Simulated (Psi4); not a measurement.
# UHF/STO-3G run of BH3O− (SMILES [BH2-]O)

Aim: the energy change on altering one bond length of BH3O− at UHF/STO-3G, from 2 runs. 

Program for the calculation: Psi4 1.11.

2 further runs of the same task are left out: 2 set aside as unsound or not needed.

## Step 1: The system as given

The species is BH3O− (5 atoms), meant as a doublet with charge -1. As SMILES, `[BH2-]O`. The coordinates come from a GFN2-xTB relaxation.

Bond lengths: B1–O2 1.527 Å, B1–H3 1.267 Å, B1–H4 1.267 Å, O2–H5 0.963 Å. Angles: B1–O2–H5 108.2°, O2–B1–H3 111.7°, O2–B1–H4 111.8°, H3–B1–H4 109.5°.

## Step 2: Energy and gradient at UHF/STO-3G

job.json reads:

```json
{
  "schema_name": "qcschema_input",
  "schema_version": 1,
  "molecule": {
    "schema_name": "qcschema_molecule",
    "schema_version": 2,
    "symbols": ["B", "O", "H", "H", "H"],
    "geometry": [-1.05550653, -0.44257386, 0.34075541, 0.48210693, 1.99303745, 0.52953905, 0.06364598, -2.28152304, 1.38902429, -1.5559249, -1.00180051, -1.93254732, 2.06567852, 1.73285996, -0.32679034],
    "molecular_charge": -1,
    "molecular_multiplicity": 2,
    "fix_symmetry": "c1",
    "fix_com": true,
    "fix_orientation": true
  },
  "driver": "gradient",
  "model": {
    "method": "hf",
    "basis": "STO-3G"
  },
  "keywords": {
    "reference": "uhf",
    "puream": true,
    "e_convergence": 1e-09,
    "d_convergence": 1e-08,
    "scf_type": "pk",
    "maxiter": 200,
    "scf_properties": ["QUADRUPOLE", "WIBERG_LOWDIN_INDICES", "DIPOLE"]
  }
}
```

On the command line:

```sh
$ psi4 --qcschema job.json -n 1 --memory 1600MB
```

stdout:

```text
[...]
  Running in c1 symmetry.
[...]
  Nuclear repulsion =   28.051313144865251
[...]
  Multiplicity = 2
[...]
  Nalpha       = 9
  Nbeta        = 8
[...]
    Number of basis functions: 13
[...]
   @UHF iter   1:   -99.67301693912356   -1.62316e+00   2.07204e-02 ADIIS/DIIS
[...]
   @UHF iter  13:   -99.73465178606074   -1.84741e-13   4.04236e-09 DIIS
[...]
   @S^2 Observed:                7.559906551E-01
[...]
    Orbital Energies [Eh]
    ---------------------
    Alpha Occupied:
       1A    -19.851814     2A     -6.944690     3A     -0.901472
       4A     -0.315811     5A     -0.218353     6A     -0.126605
       7A     -0.067336     8A      0.001369     9A      0.104261
    Alpha Virtual:
      10A      0.915250    11A      1.035764    12A      1.052777
      13A      1.068628
    Beta Occupied:
       1A    -19.852550     2A     -6.912436     3A     -0.902213
[...]
  @UHF Final Energy:   -99.73465178606074
   => Energetics <=
    Nuclear Repulsion Energy =             28.0513131448652508
    One-Electron Energy =                -198.9349428774667672
    Two-Electron Energy =                  71.1489779465407821
    Total Energy =                        -99.7346517860607378
  UHF NO Occupations:
  HONO-2 :    7  A 1.9990404
  HONO-1 :    8  A 1.9989948
[...]
 Multipole Moments:
 ------------------------------------------------------------------------------------
     Multipole            Electronic (a.u.)      Nuclear  (a.u.)        Total (a.u.)
 ------------------------------------------------------------------------------------
 L = 1.  Multiply by 2.5417464519 to convert [e a0] to [Debye]
 Dipole X            :          1.5968689           -0.8472776            0.7495913
 Dipole Y            :        -12.1477251           12.1809667            0.0332416
 Dipole Z            :         -5.4163268            5.0697761           -0.3465507
 Magnitude           :                                                    0.8264923
 L = 2.  Multiply by 1.3450342976 to convert [e a0^2] to [Debye ang]
 Quadrupole XX       :        -24.2657689           14.1218678          -10.1439012
 Quadrupole XY       :        -15.6406377           15.0156035           -0.6250341
[...]
  -Total Gradient:
     Atom            X                  Y                   Z
    ------   -----------------  -----------------  -----------------
       1       -0.034420708829     0.015999425155     0.022824211491
       2        0.056505093254     0.010583569726    -0.023066599263
       3        0.019599754464    -0.029180925236     0.014768184833
       4       -0.005415952281    -0.009384530231    -0.036451585717
       5       -0.036268186607     0.011982460586     0.021925788655
[...]
```

The result, in JSON:

```text
{
 "driver": "gradient",
 "model": {
  "method": "hf",
  "basis": "STO-3G"
 },
 "success": true,
 "return_result": [-0.03442070882937884, 0.015999425154705135, 0.022824211491488, 0.0565050932535833, 0.0105835697255105, -0.023066599262540344, 0.01959975446379769, -0.0291809252357616, 0.014768184832842868, -0.0054159522811347005, -0.009384530230905047, -0.03645158571672341, -0.03626818660700809, 0.011982460586422258, 0.02192578865484704],
 "properties": {
  "calcinfo_nbasis": 13,
  "calcinfo_nmo": 13,
  "calcinfo_nalpha": 9,
  "calcinfo_nbeta": 8,
  "calcinfo_natom": 5,
  "nuclear_repulsion_energy": 28.05131314486525,
  "return_energy": -99.73465178606074,
  "return_gradient": [-0.03442070882937884, 0.015999425154705135, 0.022824211491488, 0.0565050932535833, 0.0105835697255105, -0.023066599262540344, 0.01959975446379769, -0.0291809252357616, 0.014768184832842868, -0.0054159522811347005, -0.009384530230905047, -0.03645158571672341, -0.03626818660700809, 0.011982460586422258, 0.02192578865484704],
  "scf_one_electron_energy": -198.93494287746677,
  "scf_two_electron_energy": 71.14897794654078,
  "scf_dipole_moment": [0.749591252494209, 0.033241616935848484, -0.34655072731957404],
  "scf_total_energy": -99.73465178606074,
  "scf_total_gradient": [-0.03442070882937884, 0.015999425154705135, 0.022824211491488, 0.0565050932535833, 0.0105835697255105, -0.023066599262540344, 0.01959975446379769, -0.0291809252357616, 0.014768184832842868, -0.0054159522811347005, -0.009384530230905047, -0.03645158571672341, -0.03626818660700809, 0.011982460586422258, 0.02192578865484704],
  "scf_iterations": 13
 }
}
```

Wall time 1.9 s (1 thread of Intel Xeon Platinum 8488C (Sapphire Rapids), shared host); peak memory 0.18 GiB.

## Step 3: The distorted shape

job.dat reads:

```
memory 1.6 GB

molecule {
  -1 2
  B     -1.564104    -0.068990     0.724082
  O     -0.750434     1.219880     0.823982
  H     -0.971874    -1.042120     1.278802
  H     -1.828914    -0.364920    -0.478898
  H      1.093110     0.916990    -0.172930
  symmetry c1
}

set {
  basis         STO-3G
  reference     uhf
  puream        true
  e_convergence 1e-09
  d_convergence 1e-08
  scf_type      pk
  maxiter       200
}

gradient("hf")
```

On the command line:

```sh
$ psi4 job.dat job.out -n 1
```

job.out:

```text
[...]
  Running in c1 symmetry.
[...]
  Nuclear repulsion =   25.162732346261347
[...]
  Multiplicity = 2
[...]
  Nalpha       = 9
  Nbeta        = 8
[...]
    Number of basis functions: 13
[...]
   @UHF iter   1:   -99.35207900411174   -1.72678e+00   3.55637e-02 ADIIS/DIIS
[...]
   @UHF iter  23:   -99.57911729724748   -2.84217e-14   5.58096e-09 DIIS
[...]
   @S^2 Observed:                7.532451249E-01
[...]
    Orbital Energies [Eh]
    ---------------------
    Alpha Occupied:
       1A    -19.746314     2A     -6.995101     3A     -0.765979
       4A     -0.284302     5A     -0.233797     6A     -0.129928
       7A     -0.026189     8A      0.051328     9A      0.078959
    Alpha Virtual:
      10A      0.575666    11A      1.013926    12A      1.019194
      13A      1.054981
    Beta Occupied:
       1A    -19.743961     2A     -6.994628     3A     -0.754780
[...]
  @UHF Final Energy:   -99.57911729724748
   => Energetics <=
    Nuclear Repulsion Energy =             25.1627323462613468
    One-Electron Energy =                -193.6459710675466397
    Two-Electron Energy =                  68.9041214240378110
    Total Energy =                        -99.5791172972474783
  UHF NO Occupations:
  HONO-2 :    7  A 1.9997697
  HONO-1 :    8  A 1.9986123
[...]
 Multipole Moments:
 ------------------------------------------------------------------------------------
     Multipole            Electronic (a.u.)      Nuclear  (a.u.)        Total (a.u.)
 ------------------------------------------------------------------------------------
 L = 1.  Multiply by 2.5417464519 to convert [e a0] to [Debye]
 Dipole X            :         -1.9936857            1.8075312           -0.1861545
 Dipole Y            :          1.8554493           -1.5208966            0.3345526
 Dipole Z            :          1.6693513           -1.4506805            0.2186707
 Magnitude           :                                                    0.4409035
[...]
  -Total Gradient:
     Atom            X                  Y                   Z
    ------   -----------------  -----------------  -----------------
       1       -0.193212094473    -0.120863320220     0.047510413294
       2        0.120608000710     0.151795216593    -0.000347924962
       3        0.045644185786    -0.024907997775     0.002364044926
       4        0.021586064295    -0.005882115748    -0.046907934583
       5        0.005373843682    -0.000141782850    -0.002618598675
[...]
```

It took 2.2 s on 1 thread of Intel Xeon Platinum 8488C (Sapphire Rapids), shared host; peak memory 0.18 GiB.

## Step 4: Outcome

Level: UHF/STO-3G.

| quantity | value |
| --- | --- |
| first shape: total energy | -99.73465 Eh |
| first shape: HOMO energy (highest over α and β) | 2.84 eV |
| first shape: LUMO energy (lowest over α and β) | 19.16 eV |
| first shape: ⟨S²⟩ | 0.756 |
| first shape: largest force on an atom | 3.185 eV/Å |
| distorted shape: total energy | -99.57912 Eh |
| distorted shape: HOMO energy (highest over α and β) | 2.48 eV |
| distorted shape: LUMO energy (lowest over α and β) | 14.02 eV |
| distorted shape: ⟨S²⟩ | 0.753 |
| distorted shape: largest force on an atom | 11.971 eV/Å |
| energy change with the O2–H5 bond stretched from 0.963 to 2.118 Å | 4.232 eV |

In words: With the O2–H5 bond stretched from 0.963 to 2.118 Å the energy rises by 4.23 eV (408 kJ/mol). The first shape isn't relaxed at this level, so the change isn't measured from a minimum. The minimal basis adds a large error of its own. The largest force (first shape) is 3.19 eV/Å: the shape isn't a stationary point for this species at this level. The HOMO (first shape) lies at positive energy, 2.84 eV: the electron is unbound at this level or held by a compact basis; values depend on the basis. The HOMO (distorted shape) lies at positive energy, 2.48 eV: the electron is unbound at this level or held by a compact basis; values depend on the basis.
